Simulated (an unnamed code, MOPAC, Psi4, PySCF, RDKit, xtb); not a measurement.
Complex: CH4O (SMILES CO) (first 6 atoms) with CH4O (SMILES CO); geometry from B3LYP-D3(BJ)/def2-TZVP, rigid monomers moved along the line of their centres of mass till O2···H12 is 3.36 Å.
(charge 0, multiplicity 1):
```xyz
12

C      0.67965     0.15443    -0.06062
O     -0.51370     0.21170     0.72399
H      1.01781    -0.87471    -0.20692
H      1.44327     0.69474     0.49463
H      0.53995     0.63631    -1.03192
H     -1.21289    -0.27054     0.27076
C      0.65452    -0.04704     5.64272
O      0.55332    -1.08296     4.68487
H      1.25310     0.79846     5.28106
H      1.14842    -0.46011     6.52266
H     -0.32746     0.33366     5.94894
H      0.12809    -0.72489     3.88911
```

| level | interaction energy (kcal/mol) | cost |
|---|---|---|
| MMFF94 | -1.51 | - |
| UFF | -0.30 | - |
| GFN-FF | -1.44 | - |
| AM1 | -0.72 | - |
| PM3 | -0.69 | - |
| PM6 | -1.06 | - |
| PM7 | -2.13 | - |
| GFN1-xTB | -1.13 | - |
| GFN2-xTB | -1.54 | - |
| HF/STO-3G (no counterpoise) | -0.81 | - |
| HF/6-31G* | -1.57 | - |
| HF/6-31G* (no counterpoise) | -1.82 | - |
| HF/aug-cc-pVDZ | -1.43 | - |
| PBE/def2-TZVPPD | -1.43 | ×1 |
| PBE-D3(BJ)/def2-TZVPPD | -1.64 | ×1 |
| PBE-D4/def2-TZVPPD | -1.65 | ×1 |
| BP86/6-31G* (no counterpoise) | -1.64 | - |
| r2SCAN/def2-TZVPPD | -1.41 | ×1 |
| r2SCAN-D3(BJ)/def2-TZVPPD | -1.56 | ×1 |
| r2SCAN-D4/def2-TZVPPD | -1.55 | ×1 |
| B3LYP/3-21G (no counterpoise) | -1.72 | - |
| B3LYP/6-31G* | -1.40 | - |
| B3LYP/6-31G* (no counterpoise) | -1.78 | - |
| B3LYP/6-311+G** (no counterpoise) | -1.59 | - |
| B3LYP/def2-TZVPPD | -1.27 | ×1 |
| B3LYP-D3(BJ)/def2-TZVPPD | -1.55 | ×1 |
| B3LYP-D4/def2-TZVPPD | -1.55 | ×1 |
| PBE0/def2-TZVPPD | -1.42 | ×1 |
| PBE0-D3(BJ)/def2-TZVPPD | -1.64 | ×1 |
| PBE0-D4/def2-TZVPPD | -1.64 | ×1 |
| M06-2X/6-31G* (no counterpoise) | -1.90 | - |
| wB97X-V/def2-TZVPPD | -1.59 | ×3 |
| wB97M-V/def2-TZVPPD | -1.57 | ×3 |
| MP2/6-31G* | -1.62 | - |
| MP2/6-31G* (no counterpoise) | -2.00 | - |
| MP2/aug-cc-pVDZ | -1.56 | - |
| SCS-MP2/aug-cc-pVDZ | -1.50 | - |
| CCSD/aug-cc-pVDZ | -1.53 | - |
| CCSD(T)/aug-cc-pVDZ | -1.55 | ×10 |
| SAPT0/jun-cc-pV(D+d)Z | -1.77 | - |

The rows run from -2.13 (PM7) to -0.30 kcal/mol (UFF). In aug-cc-pVDZ the value moves HF -1.43, MP2 -1.56, CCSD -1.53, CCSD(T) -1.55, a shift of -0.12 from HF to CCSD(T). The dispersion term adds -0.22 in PBE-D3(BJ), -0.22 in PBE-D4, -0.15 in r2SCAN-D3(BJ). The 6 functionals in def2-TZVPPD without D3 or D4 span 0.32, from wB97X-V to B3LYP.

Counterpoise-corrected where a basis set is named; no monomer relaxation. Rows marked so take none. RDKit's UFF carries no charges.

Cores are frozen in the correlated methods. Rows in 3-21G, 6-311+G**, 6-31G*, STO-3G carry no dispersion term and start afresh at each structure (6-31G* with six Cartesian d functions). MP2/6-31G* freezes PySCF's default core. The state that AM1, PM3, PM6, PM7 reach isn't checked; PM7 holds dispersion and hydrogen-bond terms.

Programs: the unnamed code with Gaussian orbitals; MOPAC for AM1, PM3, PM6, PM7 (differences of heats of formation); Psi4 for SAPT; PySCF for 3-21G rows, 6-311+G** rows, 6-31G* rows, STO-3G rows, the dispersion terms; RDKit for the force fields; xtb for the GFN methods.

Costs are rough ratios of core time to PBE/def2-TZVPPD (about 8 s over the structures, on one shared machine); a dash marks a level with no comparable run of its own.
